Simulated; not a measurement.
Species: C4H5N, SMILES `c1cc[nH]c1` with one electron removed (charge 1, multiplicity 2), formula C4H5N.

How many basis functions does the program with frozen-core CCSD(T)/cc-pVTZ // PBE0-D3(BJ)/def2-TZVP use, how many core orbitals are frozen, and how many electrons are correlated?

220 basis functions and 5 frozen orbitals, which leaves 25 correlated electrons. Core time is of the order of minutes.
